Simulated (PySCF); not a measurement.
Work out the structure from these simulated measurements.

Formula: C4H8S.

| Item | Value |
| --- | --- |
| Polarisability | 68.5 au [B3LYP/def2-SVPD] |
| 1H NMR | chemical shifts (computed TMS as zero) by class: 2.62 (1 H), 2.36 (1 H), 2.34 (1 H), 1.91 (1 H), 1.12 (3 H), 0.74 (1 H) ppm [GIAO PBE0/pcSseg-1] |
| Dipole | 2.10 D [B3LYP/def2-SVPD] |
| 13C NMR | chemical shifts (computed TMS as zero) by class: 38.0 (1 C), 36.0 (1 C), 27.5 (1 C), 16.2 (1 C) ppm [GIAO PBE0/pcSseg-1] |
| Triplet | lowest triplet excitation (Tamm–Dancoff): 4.41 eV [TDA B3LYP/def2-SVPD] |
| UV, strongest line | among the 8 lowest singlet transitions: S3 at 6.04 eV (205 nm, f = 0.044) [TDDFT B3LYP/def2-SVPD] |
| Rotational structure | rotational constants A, B, C: 10.698, 2.282, 2.050 GHz [GFN2-xTB] |

The electronic properties come from PySCF, for the isolated species, density fitting. Levels stand in brackets. One conformer (not necessarily the lowest) at the GFN2-xTB geometry, without solvent, vibrations or thermal averaging. NMR values are class means; diastereotopic atoms form classes of their own.

**Question.** What is the compound? Reason from the data.

**Answer.** Numbering: `[CH3:1][CH2:2][C@H:3]1[CH2:4][S:5]1`. Its formula, C4H8S, gives 1 degree of unsaturation: 1 ring and 0 π bonds in the structure found. 4 carbons fall into 4 classes; from least to most shielded: ring sp3 carbon bound to sulfur [C3] (38.0 ppm), chain CH2 carbon [C2] (36.0 ppm), ring sp3 carbon bound to sulfur [C4] (27.5 ppm), methyl carbon [C1] (16.2 ppm). Hydrogen classes from least to most shielded: 1 H on an sp3 carbon bound to sulfur, C3 (2.62 ppm), 1 H on a chain CH2 carbon, C2 (2.36 ppm), 1 H on an sp3 carbon bound to sulfur, C4 (2.34 ppm), 1 H on an sp3 carbon bound to sulfur, C4 (1.91 ppm), 3 H on a methyl carbon, C1 (1.12 ppm), 1 H on a chain CH2 carbon, C2 (0.74 ppm). The optimised geometry has point group C1 and is an asymmetric top. Structure: `CC[C@H]1CS1` (2-ethylthiirane). Computed isomers that give other values at the same levels: `C=CSCC` (13C chemical shifts (computed TMS as zero) by class: 141.3 (1 C), 108.3 (1 C), 29.6 (1 C), 14.9 (1 C) ppm); `CC1(C)CS1` (rotational constant A: 5.573 GHz; this holds for the one conformer computed); `C[C@@H]1S[C@H]1C` (rotational constant A: 5.513 GHz; this holds for the one conformer computed). The assignments are read from this structure; whether some other isomer fits the data as well wasn't checked. The mirror image fits equally.

Shape of the structure used: `[CH3:1][CH2:2][C@H:3]1[CH2:4][S:5]1`: C1–C2–C3–C4 84°.

Wall times with 13 atoms in the input: PBE0/pcSseg-1 NMR shielding (2 runs), 10 to 11 s each; TDDFT PBE0/def2-SVPD, 14 s; TDDFT B3LYP/def2-SVPD (2 runs), 15 to 18 s each. They ran on one thread of Arm Neoverse V1 or Arm Neoverse V2 (where recorded). Each time covers all that its run computed. Some hosts were shared, so the times are rough.
